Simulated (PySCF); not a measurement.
# One shape, several levels: doublet C2H3F+

We compute a comparison of 6 runs (U-wB97M-V/def2-TZVP, U-wB97X/def2-TZVP, UBHLYP/def2-TZVP, UM06-L/def2-TZVP, UPBE0/def2-TZVP, UTPSS/def2-TZVP) of doublet C2H3F+. The job is set up through a Python script.

Program for the calculation: PySCF 2.14.0.

2 further runs of the same task are left out: 2 set aside as unsound or not needed. Runs told in other sessions of the task aren't counted.

## 1. Starting point

The species is C2H3F+ (6 atoms), meant as a doublet with charge +1. As SMILES of the parent species, `C=CF`. The coordinates come from a PBE0-D4/def2-TZVP relaxation. That shape belongs to the parent species and isn't relaxed for this state.

Bond lengths: C1–C2 1.316 Å, C2–F3 1.336 Å, C1–H4 1.082 Å, C1–H5 1.081 Å, C2–H6 1.084 Å. Angles: C1–C2–F3 122.3°, C1–C2–H6 125.7°, F3–C2–H6 112.0°, C2–C1–H4 121.6°, C2–C1–H5 119.2°, H4–C1–H5 119.2°.

## 2. The energy at U-wB97M-V/def2-TZVP (run 1)

The input, run.py:

```python
from pyscf import gto, dft

mol = gto.M(
    atom='''
C     -1.013271     0.144375    -0.836771
C      0.925966    -0.030803     0.711671
F      1.825853    -2.253309     1.503277
H     -1.972685    -1.518017    -1.543150
H     -1.663337     1.991960    -1.416728
H      1.976842     1.544662     1.494206
''',
    spin=1,
    max_memory=1860,
    charge=1,
    unit='bohr',
    basis='def2-tzvp',
    verbose=4,
)

mf = dft.UKS(mol, xc='wb97m-v')
mf.conv_tol = 1e-10
mf.nlcgrids.level = 1
mf.grids.level = 5
mf.kernel()
if not mf.converged:
    mf = mf.newton().run(mf.mo_coeff, mf.mo_occ)

etot = mf.e_tot
print('E(%s) = %.9f' % ('WB97M-V', etot))
```

Started as:

```sh
OMP_NUM_THREADS=1 python run.py
```

The program printed:

```text
PySCF version 2.14.0

[... 65 lines left out ...]
WARN: HOMO -0.282022369263881 >= LUMO -0.282022369263874
[... 50 lines left out ...]
converged SCF energy = -177.452427572084  <S^2> = 0.75266743  2S+1 = 2.0026657
E(WB97M-V) = -177.452427572
```

It took 1.9 min on 1 thread of Intel Xeon Platinum 8259CL at 2.50GHz (Skylake/Cascade Lake), shared host; peak memory 0.65 GiB.

## 3. The energy at U-wB97X/def2-TZVP (run 2)

The input, job.py:

```python
from pyscf import gto, dft

mol = gto.M(
    atom='''
C     -1.013271     0.144375    -0.836771
C      0.925966    -0.030803     0.711671
F      1.825853    -2.253309     1.503277
H     -1.972685    -1.518017    -1.543150
H     -1.663337     1.991960    -1.416728
H      1.976842     1.544662     1.494206
''',
    charge=1,
    max_memory=1860,
    verbose=3,
    unit='bohr',
    spin=1,
    basis='def2-tzvp',
)

ks = dft.UKS(mol, xc='wb97x')
ks.conv_tol = 1e-10
ks.grids.level = 5
ks.kernel()
if not ks.converged:
    ks = ks.newton().run(ks.mo_coeff, ks.mo_occ)

e_tot = ks.e_tot
print('E(%s) = %.9f' % ('WB97X', e_tot))
```

Started as:

```sh
OMP_NUM_THREADS=1 python job.py
```

The program printed:

```text
WARN: HOMO -0.290382586764316 >= LUMO -0.29038258676432

converged SCF energy = -177.472761695926  <S^2> = 0.75303041  2S+1 = 2.0030281
E(WB97X) = -177.472761696
```

It took 47 s on 1 thread of Intel Xeon Platinum 8259CL at 2.50GHz (Skylake/Cascade Lake), shared host; peak memory 0.59 GiB.

Runs 3 to 4 aren't shown in full; the table further down has their settings and results.

## 4. A single-point energy at UPBE0/def2-TZVP (run 5)

The input, input.py:

```python
from pyscf import gto, dft

mol = gto.M(
    atom='''
C   -0.536200   0.076400  -0.442800
C    0.490000  -0.016300   0.376600
F    0.966200  -1.192400   0.795500
H   -1.043900  -0.803300  -0.816600
H   -0.880200   1.054100  -0.749700
H    1.046100   0.817400   0.790700
''',
    max_memory=1860,
    charge=1,
    verbose=3,
    spin=1,
    basis='def2-tzvp',
)

ks = dft.UKS(mol)
ks.xc = 'pbe0'
ks.conv_tol = 1e-10
ks.grids.level = 5
ks.kernel()
if not ks.converged:
    ks = ks.newton().run(ks.mo_coeff, ks.mo_occ)

etot = ks.e_tot
print('E = %.10f Eh' % etot)
```

Started as:

```sh
OMP_NUM_THREADS=1 python input.py
```

The program printed:

```text
converged SCF energy = -177.324325738907  <S^2> = 0.75298479  2S+1 = 2.0029826
E = -177.3243257389 Eh
```

It took 29 s on 1 thread of Intel Xeon Platinum 8259CL at 2.50GHz (Skylake/Cascade Lake), shared host; peak memory 0.58 GiB.

## 5. A single-point energy at UTPSS/def2-TZVP (run 6)

The input, job.py:

```python
from pyscf import gto, dft

molecule = gto.M(
    atom='''
C   -0.536200   0.076400  -0.442800
C    0.490000  -0.016300   0.376600
F    0.966200  -1.192400   0.795500
H   -1.043900  -0.803300  -0.816600
H   -0.880200   1.054100  -0.749700
H    1.046100   0.817400   0.790700
''',
    verbose=4,
    max_memory=1860,
    spin=1,
    charge=1,
    basis='def2-tzvp',
)

mf = dft.UKS(molecule)
mf.xc = 'tpss'
mf.grids.level = 5
mf.conv_tol = 1e-10
mf.kernel()
if not mf.converged:
    mf = mf.newton().run(mf.mo_coeff, mf.mo_occ)

e_tot = mf.e_tot
print('E = %.10f Eh' % e_tot)
```

Started as:

```sh
OMP_NUM_THREADS=1 python job.py
```

The program printed:

```text
PySCF version 2.14.0

[... 56 lines left out ...]
WARN: HOMO -0.306637167821471 >= LUMO -0.306637167821467
[... 50 lines left out ...]
converged SCF energy = -177.545460635926  <S^2> = 0.75268265  2S+1 = 2.0026809
E = -177.5454606359 Eh
```

It took 57 s on 1 thread of Intel Xeon Platinum 8259CL at 2.50GHz (Skylake/Cascade Lake), shared host; peak memory 0.64 GiB.

## 6. All runs side by side

```csv
run,level,nlc grid,energy (Eh),HOMO energy (eV),LUMO energy (eV),⟨S²⟩,wall time
1,U-wB97M-V/def2-TZVP,1,-177.452428,-19.36,-10.74,0.753,1.9 min
2,U-wB97X/def2-TZVP,–,-177.472762,-19.59,-10.62,0.753,47 s
3,UBHLYP/def2-TZVP,–,-177.435552,-18.48,-11.73,0.753,29 s
4,UM06-L/def2-TZVP,–,-177.491435,-16.02,-13.83,0.754,51 s
5,UPBE0/def2-TZVP,–,-177.324326,-17.28,-13.00,0.753,29 s
6,UTPSS/def2-TZVP,–,-177.545461,-15.88,-13.99,0.753,57 s
```

## 7. Results

```
                                 quantity          value
                      run 6: total energy  -177.54546 Eh
run 6: HOMO energy (highest over α and β)      -15.88 eV
 run 6: LUMO energy (lowest over α and β)      -13.99 eV
                              run 6: ⟨S²⟩          0.753
```

In words: Totals of different functionals can't be ranked against each other. All runs together took 5.5 min, the longest 1.9 min.
